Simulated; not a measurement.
**What a trial cell of GeRh3 relaxes into**

Method: DFT PBE, scalar-relativistic, plane waves, PAW. Cutoff 420 eV, Γ-centred k mesh, Gaussian smearing, no spin polarisation in the final step.

A relaxed cell is given with its space group left out.

```
CELL_PARAMETERS angstrom
4.39669 0.00000 0.00000
-2.19834 3.80764 0.00000
0.00000 0.00000 4.61822
ATOMIC_POSITIONS crystal
Ge 0.00000 0.00000 0.00000
Rh 0.00000 0.00000 0.50000
Rh 0.33333 0.66667 0.00000
Rh 0.66667 0.33333 0.00000
```

Energies over the elements count from the elements' standard structures at the same level, with no empirical corrections.

(1) What space group does it have?

(2) What is its formation energy per atom?

(3) Is it a metal?

Answers

(1) P6/mmm (No. 191). Conventional cell: a = 4.397 Å, c = 4.618 Å. Ge has 2 Rh at 2.31 Å and 6 Rh at 2.54 Å; Rh on Wyckoff site b (1 atom of the primitive cell) is coordinated by 2 Ge at 2.31 Å; Rh on Wyckoff site c (2 atoms of the primitive cell) has 3 Ge at 2.54 Å and 3 Rh at 2.54 Å.

(2) 0.70 eV/atom.

(3) Yes, bands cross the Fermi level on the 12×12×10 mesh.

The final run used a 12×12×10 mesh on its 4-atom cell and 0.10 eV smearing. The k mesh leaves about 4 meV/atom of noise in metals. The cell came from a trial start, so GeRh3 may not exist in this structure.

Cost: 3 runs of about 0.67 core-minutes in all, on Intel Xeon 6975P-C (Granite Rapids) (shared hosts).